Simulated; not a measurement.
System: rock-salt CdO. Method: r²SCAN (PAW).

A relaxed, unreconstructed slab of the (110) face has 16 atoms, two equal faces of 15.660 Å² each and an energy of -70690.4866 eV. A bulk cell of 4 atoms with the same orientation and in-plane k mesh has -17673.3539 eV. Energies are extrapolated to zero smearing.

Numerical settings: plane-wave cutoff 500 eV, 10×14×1 k mesh (along the axes of the cell as run), Fermi–Dirac smearing 0.05 eV, scalar-relativistic PAW data made under PBE.

Worked out: γ = (E_slab − N E_bulk per atom)/2A = [-70690.4866 − 16 × (-17673.3539/4)]/(2 × 15.660) = 0.0935 eV/Å². With 16.022 J/m² per eV/Å² this is 1.50 J/m², or 1.46 eV per surface cell and face.

The program is a first-principles code.
